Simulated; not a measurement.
System: chalcopyrite ZnSiP2. Method: HSE06 (PAW).

Numerical settings: plane-wave cutoff 520 eV, 8×8×8 k mesh, scalar-relativistic PAW data made under PBE.

Cell (relaxed at this level):

```yaml
crystal:
  lattice:
    - [-2.70148, 2.70148, 5.23233]
    - [2.70148, -2.70148, 5.23233]
    - [2.70148, 2.70148, -5.23233]
  atoms:
    - { symbol: Zn, position: [0.00000, 0.00000, 0.00000] }
    - { symbol: Zn, position: [0.75000, 0.25000, 0.50000] }
    - { symbol: Si, position: [0.50000, 0.50000, 0.00000] }
    - { symbol: Si, position: [0.25000, 0.75000, 0.50000] }
    - { symbol: P, position: [0.87500, 0.85511, 0.48011] }
    - { symbol: P, position: [0.14489, 0.62500, 0.01989] }
    - { symbol: P, position: [0.37500, 0.39489, 0.51989] }
    - { symbol: P, position: [0.60511, 0.12500, 0.98011] }
```

**Question.** Predict the Young modulus, Poisson ratio, elastic constant C44, elastic constant C11, elastic constant C12, elastic constant C13, elastic constant C33 and elastic constant C66.

**Answer.** 
* **Young modulus**: 143 GPa
* **Poisson ratio**: 0.240
* **elastic constant C44**: 74.8 GPa
* **elastic constant C11**: 146 GPa
* **elastic constant C12**: 61.2 GPa
* **elastic constant C13**: 67.3 GPa
* **elastic constant C33**: 144 GPa
* **elastic constant C66**: 72.0 GPa

Elastic constants are with the ions relaxed.

The computed numbers hold no vibrational or temperature effects.
